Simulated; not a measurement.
in.yaml

```yaml
crystal:
  periodic: [false, false, false]
  atoms:
    - {symbol: O, position_ang: [0.000000, 0.000000, 0.000000]}
    - {symbol: F, position_ang: [0.000000, 0.000000, 1.208300]}
basis:
  gaussian: {orbitals: cc-pVTZ}
total_charge: 1
magnetization: {spin_polarized: false}
correlation: {method: bccd, electrons: outside_noble_gas}
output: {forces: true}
```

```sh
$ dft run in.yaml --threads 1 --pin off --events-out ev --progress --plain --max-ram 2393MiB
```

The program prints:

```
379 factors; integrals over basis functions are off by at most 8.1e-4 eV
mean field evaluation 1: about -4723.5965 eV, gradient 3.3e1 eV
mean field evaluation 2: about -4723.6022 eV, gradient 3.3e1 eV
mean field evaluation 4: about -4725.0274 eV, gradient 3.9e0 eV
mean field evaluation 8: about -4725.0759 eV, gradient 1.6e-1 eV
mean field evaluation 16: about -4725.0554 eV, gradient 1.1e0 eV
mean field evaluation 32: about -4725.0763 eV, gradient 2.3e-6 eV
mean field -4725.07625275 eV, -173.6433495167 hartree, gradient 2.3e-6 eV, S^2 0.000000; 2 other end points of the search recorded, 0 dependent functions left out; unrestricted orbitals would lower it
mean field evaluation 64: about -4727.2360 eV, gradient 1.8e-4 eV
unrestricted determinant -4727.23604168 eV, -173.7227202960 hartree, S^2 1.0136
2 core orbitals not correlated: weight in the atoms' cores, before any rotation towards them, 1.000 or more for the frozen orbitals, at most 0.000 for the correlated occupied ones
reference -4725.07625275 eV, -173.6433495167 hartree; 6, 6 occupied and 52, 52 virtual orbitals, 379 factors
second order -12.69075099 eV of doubles, -0.00000000 eV of singles
cycle   1  -12.06467876 eV  change    6.3e-1 eV  update   1.5e-1
cycle   2  -12.69961853 eV  change   -6.3e-1 eV  update   8.2e-2
cycle   3  -12.92213932 eV  change   -2.2e-1 eV  update   4.3e-2
cycle   4  -12.91195125 eV  change    1.0e-2 eV  update   2.3e-2
cycle   5  -12.85702304 eV  change    5.5e-2 eV  update   8.0e-3
cycle   6  -12.87550083 eV  change   -1.8e-2 eV  update   4.0e-3
cycle   7  -12.87611165 eV  change   -6.1e-4 eV  update   2.7e-3
cycle   8  -12.87715088 eV  change   -1.0e-3 eV  update   1.7e-3
cycle   9  -12.88104576 eV  change   -3.9e-3 eV  update   6.9e-4
cycle  10  -12.88119626 eV  change   -1.5e-4 eV  update   2.8e-4
cycle  11  -12.88188541 eV  change   -6.9e-4 eV  update   1.2e-4
cycle  12  -12.88193126 eV  change   -4.6e-5 eV  update   4.6e-5
cycle  13  -12.88184828 eV  change    8.3e-5 eV  update   1.5e-5
cycle  14  -12.88186471 eV  change   -1.6e-5 eV  update   5.0e-6
cycle  15  -12.88184828 eV  change    1.6e-5 eV  update   2.5e-6
cycle  16  -12.88184684 eV  change    1.4e-6 eV  update   6.0e-7
WARN: the results are in doubt because among natural orbitals full CI differs from the method by -0.265 eV
the calculation of the forces begins
Total energy: -4737.95809958 eV, -174.1167486564 hartree
Atom 0 at     0.000000     0.000000     0.000000 Å, force    -0.000000    -0.000000    -0.287969 eV/Å
Atom 1 at     0.000000     0.000000     1.208300 Å, force     0.000000    -0.000000     0.287970 eV/Å
Dipole moment:     0.000000     0.000000    -0.064271 e Å
In doubt: among natural orbitals full CI differs from the method by -0.265 eV
```

Forces (eV/Å):
```
O    0.000  0.000 -0.288
F    0.000  0.000  0.288
```

Ran on 1 thread of AMD EPYC, shared host: 9.1 s wall, 0.18 GiB peak host memory.
